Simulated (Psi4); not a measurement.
**CCl3F (trichlorofluoromethane): MP2/6-31G(d) (spherical functions)**

Aim: the vertical singlet–triplet gap of CCl3F (trichlorofluoromethane) at MP2/6-31G* (spherical functions), from 2 runs. 

The results are computed with Psi4 1.11.

**1. Starting point**

The species is CCl3F (5 atoms), meant as a singlet with charge 0. SMILES: `FC(Cl)(Cl)Cl`. Geometry: relaxed at PBE0-D4/def2-TZVP.

Bond lengths: F1–C2 1.333 Å, C2–Cl3 1.760 Å, C2–Cl4 1.760 Å, C2–Cl5 1.760 Å. Angles: F1–C2–Cl3 108.5°, F1–C2–Cl4 108.5°, F1–C2–Cl5 108.5°, Cl3–C2–Cl4 110.4°, Cl3–C2–Cl5 110.4°, Cl4–C2–Cl5 110.4°.

**2. A single-point energy at MP2/6-31G(d) (spherical functions)**

The input, ccl3f.xyz:

```xyz
5
CCl3F
F      0.911880    -0.820730     0.677360
C      0.044670    -0.040210     0.033190
Cl    -1.384510     0.157610     1.040990
Cl    -0.379970    -0.814480    -1.489160
Cl     0.807920     1.517810    -0.262390
```

The input, ccl3f_ase.py:

```python
import numpy as np
from ase.calculators.psi4 import Psi4
from ase.io import read

mol = read('ccl3f.xyz')
calc = Psi4(atoms=mol, method='mp2', basis='6-31G*', memory='2200MB', num_threads=1, charge=0, multiplicity=1, label='calc')
calc.psi4.set_options({'puream': True, 'e_convergence': 1e-09, 'd_convergence': 1e-08, 'scf_type': 'pk', 'num_frozen_docc': 17, 'mp2_type': 'conv'})
mol.calc = calc

print(f'energy: {mol.get_potential_energy():.6f} eV')
```

On the command line:

```console
$ python ccl3f_ase.py
```

calc.dat:

```text
[...]
  Running in c1 symmetry.
[...]
  Nuclear repulsion =  368.460948749158433
[...]
  Multiplicity = 1
[...]
  Nalpha       = 33
  Nbeta        = 33
[...]
    Number of basis functions: 82
[...]
   @RHF iter   1: -1515.54726403449899    6.28295e-02   6.66367e-03 DIIS/ADIIS
[...]
   @RHF iter  11: -1515.70497815311887   -1.04592e-11   5.93532e-09 DIIS
[...]
    Orbital Energies [Eh]
    ---------------------
    Doubly Occupied:
       1A   -104.860043     2A   -104.860042     3A   -104.860019
       4A    -26.363932     5A    -11.524406     6A    -10.600783
       7A    -10.600782     8A    -10.600754     9A     -8.069339
      10A     -8.069328    11A     -8.069326    12A     -8.065385
      13A     -8.065384    14A     -8.065379    15A     -8.065355
      16A     -8.065353    17A     -8.065353    18A     -1.696392
      19A     -1.253160    20A     -1.138781    21A     -1.138779
      22A     -0.899968    23A     -0.766274    24A     -0.766274
      25A     -0.746402    26A     -0.608900    27A     -0.608900
      28A     -0.527066    29A     -0.512128    30A     -0.512127
      31A     -0.479412    32A     -0.479411    33A     -0.464432
[...]
  @RHF Final Energy: -1515.70497815311887
   => Energetics <=
    Nuclear Repulsion Energy =            368.4609487491584332
    One-Electron Energy =               -2829.3931119452631719
    Two-Electron Energy =                 945.2271850429858659
    Total Energy =                      -1515.7049781531188728
[...]
 Multipole Moments:
 ------------------------------------------------------------------------------------
     Multipole            Electronic (a.u.)      Nuclear  (a.u.)        Total (a.u.)
 ------------------------------------------------------------------------------------
 L = 1.  Multiply by 2.5417464519 to convert [e a0] to [Debye]
 Dipole X            :          0.2880118           -0.4077951           -0.1197833
 Dipole Y            :         -0.2592254            0.3670308            0.1078054
 Dipole Z            :          0.2139617           -0.3029148           -0.0889531
 Magnitude           :                                                    0.1840725
[...]
	SCS-MP2 Total Energy (a.u.)        : -1516.36778625114016
	SOS-MP2 Total Energy (a.u.)        : -1516.30441708444300
	SCSN-MP2 Total Energy (a.u.)       : -1516.03956735328097
[...]
	SOS-PI-MP2 Total Energy (a.u.)     : -1516.40432357299710
[...]
	MP2 Total Energy (a.u.)            : -1516.39461809598106
[...]
```

Standard output:

```text
energy: -41263.199318 eV
```

It took 14 s on 1 thread of Intel Xeon at 2.50GHz (Skylake/Cascade Lake), shared host; peak memory 0.39 GiB.

**3. The triplet, same level**

The input, calc.py:

```python
import psi4

psi4.set_memory(2200000000)
psi4.set_num_threads(1)
psi4.set_output_file('psi4.out', False)

m = psi4.geometry("""
0 3
F      0.911880    -0.820730     0.677360
C      0.044670    -0.040210     0.033190
Cl    -1.384510     0.157610     1.040990
Cl    -0.379970    -0.814480    -1.489160
Cl     0.807920     1.517810    -0.262390
symmetry c1
no_reorient
no_com
""")

options = {'basis': '6-31G*', 'reference': 'uhf', 'puream': True, 'e_convergence': 1e-09, 'd_convergence': 1e-08, 'scf_type': 'pk', 'num_frozen_docc': 17, 'mp2_type': 'conv', 'maxiter': 100}
psi4.set_options(options)

E, wfn = psi4.energy("mp2", return_wfn=True)
print(f'mp2 energy: {E:.10f} Eh')
for k, v in sorted(psi4.core.scalar_variables().items()):
    print(f'{k:45s} {v:18.10f}')
```

On the command line:

```console
$ python calc.py
```

psi4.out:

```text
[...]
  Running in c1 symmetry.
[...]
  Nuclear repulsion =  368.460948749158433
[...]
  Multiplicity = 3
[...]
  Nalpha       = 34
  Nbeta        = 32
[...]
    Number of basis functions: 82
[...]
   @UHF iter   1: -1515.35206877094993    2.58025e-01   4.80008e-03 ADIIS/DIIS
[...]
   @UHF iter  17: -1515.43201412496296    9.09495e-13   5.26267e-09 DIIS
[...]
   @S^2 Observed:                2.033124295E+00
[...]
    Orbital Energies [Eh]
    ---------------------
    Alpha Occupied:
       1A   -104.881416     2A   -104.881413     3A   -104.881391
       4A    -26.364414     5A    -11.472416     6A    -10.620332
       7A    -10.620330     8A    -10.620313     9A     -8.093430
      10A     -8.093427    11A     -8.093420    12A     -8.089530
      13A     -8.089521    14A     -8.089518    15A     -8.082402
      16A     -8.082399    17A     -8.082397    18A     -1.695147
      19A     -1.279223    20A     -1.170774    21A     -1.170771
      22A     -0.920875    23A     -0.783749    24A     -0.769093
      25A     -0.769092    26A     -0.628667    27A     -0.628666
      28A     -0.548580    29A     -0.548578    30A     -0.542668
      31A     -0.512376    32A     -0.502460    33A     -0.502458
      34A     -0.209350
[...]
  @UHF Final Energy: -1515.43201412496296
   => Energetics <=
    Nuclear Repulsion Energy =            368.4609487491584332
    One-Electron Energy =               -2828.7737879313658595
    Two-Electron Energy =                 944.8808250572445786
    Total Energy =                      -1515.4320141249627341
  UHF NO Occupations:
  HONO-2 :   32  A 1.9961571
  HONO-1 :   33  A 1.0000000
[...]
 Multipole Moments:
 ------------------------------------------------------------------------------------
     Multipole            Electronic (a.u.)      Nuclear  (a.u.)        Total (a.u.)
 ------------------------------------------------------------------------------------
 L = 1.  Multiply by 2.5417464519 to convert [e a0] to [Debye]
 Dipole X            :         14.6577407          -14.7145037           -0.0567630
 Dipole Y            :        -13.1923408           13.2434841            0.0511434
 Dipole Z            :         10.8882714          -10.9304405           -0.0421691
 Magnitude           :                                                    0.0872692
[...]
	SCS-MP2 Total Energy (a.u.)        : -1516.11910135501171
	SOS-MP2 Total Energy (a.u.)        : -1516.10182083557015
	SCSN-MP2 Total Energy (a.u.)       : -1515.79529983930684
[...]
	SOS-PI-MP2 Total Energy (a.u.)     : -1516.15334442869380
[...]
	MP2 Total Energy (a.u.)            : -1516.15366239389482
[...]
```

Standard output:

```text
mp2 energy: -1516.1536623939 Eh
CURRENT CORRELATION ENERGY                         -0.7216482689
CURRENT ENERGY                                  -1516.1536623939
CURRENT REFERENCE ENERGY                        -1515.4320141250
DD SOLVATION ENERGY                                 0.0000000000
HF KINETIC ENERGY                                1516.5191886704
HF POTENTIAL ENERGY                             -3031.9512027953
HF TOTAL ENERGY                                 -1515.4320141250
HF VIRIAL RATIO                                     1.9992831119
MP2 CORRELATION ENERGY                             -0.7216482689
MP2 DOUBLES ENERGY                                 -0.7216482689
MP2 OPPOSITE-SPIN CORRELATION ENERGY               -0.5152359312
MP2 SAME-SPIN CORRELATION ENERGY                   -0.2064123377
MP2 SINGLES ENERGY                                  0.0000000000
MP2 TOTAL ENERGY                                -1516.1536623939
NUCLEAR REPULSION ENERGY                          368.4609487492
ONE-ELECTRON ENERGY                             -2828.7737879314
PCM POLARIZATION ENERGY                             0.0000000000
PE ENERGY                                           0.0000000000
SCF ITERATION ENERGY                            -1515.4320141250
SCF ITERATIONS                                     17.0000000000
SCF TOTAL ENERGY                                -1515.4320141250
SCS(N)-MP2 CORRELATION ENERGY                      -0.3632857143
SCS(N)-MP2 TOTAL ENERGY                         -1515.7952998393
SCS-MP2 CORRELATION ENERGY                         -0.6870872300
SCS-MP2 TOTAL ENERGY                            -1516.1191013550
SCS-MP2-VDW CORRELATION ENERGY                     -0.7627081608
SCS-MP2-VDW TOTAL ENERGY                        -1516.1947222858
SOS-MP2 CORRELATION ENERGY                         -0.6698067106
SOS-MP2 TOTAL ENERGY                            -1516.1018208356
SOS-PI-MP2 CORRELATION ENERGY                      -0.7213303037
SOS-PI-MP2 TOTAL ENERGY                         -1516.1533444287
TWO-ELECTRON ENERGY                               944.8808250572
```

Wall time 14 s (1 thread of Intel Xeon at 2.50GHz (Skylake/Cascade Lake), shared host); peak memory 0.38 GiB.

**4. Summary of results**

At MP2/6-31G* (spherical functions), 17 core orbitals frozen:

| quantity | value |
| --- | --- |
| singlet: total energy | -1516.39462 Eh |
| singlet: HOMO energy (Hartree–Fock orbitals) | -12.64 eV |
| singlet: LUMO energy (Hartree–Fock orbitals) | 2.94 eV |
| singlet: HOMO–LUMO gap (Hartree–Fock orbitals) | 15.58 eV |
| singlet: correlation energy (17 core orbitals frozen) | -689.6 mEh |
| triplet: total energy | -1516.15366 Eh |
| triplet: HOMO energy (Hartree–Fock orbitals) (highest over α and β) | -5.70 eV |
| triplet: LUMO energy (Hartree–Fock orbitals) (lowest over α and β) | -4.84 eV |
| triplet: correlation energy (17 core orbitals frozen) | -721.6 mEh |
| triplet: ⟨S²⟩ of the reference determinant | 2.033 |
| vertical energy of the triplet above the singlet | 6.557 eV |

**Reading.** At this shape the triplet lies 6.56 eV (151 kcal/mol) above the singlet.
